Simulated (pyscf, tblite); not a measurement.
## Routes from Cl–CH₂–Cl + Cl•

Candidate steps break at most two bonds and form at most two. Each was searched with GFN2-xTB (tblite) first. Structures and frequencies: ωB97X-D3(BJ)/def2-SVP in PySCF. MP2 and CC: frozen core, UHF for open shells. ΔMP2 is the change of the MP2 total energy from the triple- to the quadruple-zeta basis. Energies: CCSD(T)/def2-TZVPP + ΔMP2(QZVPP), eV, from the separated reactants, doublet surface; ΔG‡ with ideal gas, 1 atm, RRHO with modes under 100 cm⁻¹ raised to 100, one conformer, R ln 2 for chiral ones without a mode under 150 cm⁻¹.

```json
[
 {"products": "Cl–CH•–Cl + HCl", "type": "hydrogen abstraction", "ΔE‡": "0.20", "ΔE": "-0.14", "ΔG‡ 298 K": "0.29", "ΔG‡ 900 K": "0.87", "ν‡ (cm⁻¹)": "1044i"},
 {"products": "Cl–CH(Cl)–Cl + H•", "type": "substitution at C", "ΔE‡": "2.64", "ΔE": "+1.19", "ΔG‡ 298 K": "2.75", "ΔG‡ 900 K": "3.41", "ν‡ (cm⁻¹)": "1603i"}
]
```

Row 1: On the reactant side the descent ends in what is likely a three-electron adduct, which functionals tend to overbind (not fully relaxed), 0.22 eV under the separated species and 0.30 eV under the saddle at ωB97X-D3(BJ)/def2-TZVP. Row 2: On the reactant side the descent ends in what is likely a three-electron adduct, which functionals tend to overbind, 0.22 eV under the separated species and 2.81 eV under the saddle at ωB97X-D3(BJ)/def2-TZVP. 

Candidates for which no direct saddle was found, with how the search ended (this doesn't prove that none exists):
- Cl• + HC–Cl (taken as a triplet, though its ground state is a singlet) + HCl: products over 85 kcal/mol up at GFN2-xTB; not searched further

Plain bond fissions and candidates not yet searched are not listed, and one of them may be faster. Each barrier is that of the saddle found; lower ones may exist. The CCSD(T) − MP2 part came from the unnamed code, without density fitting, on the same reference. A UHF reference is spin-contaminated (<S²> up to 0.86), which harms MP2 most. Left out: orbital degeneracy and the spin-orbit lowering of Cl.
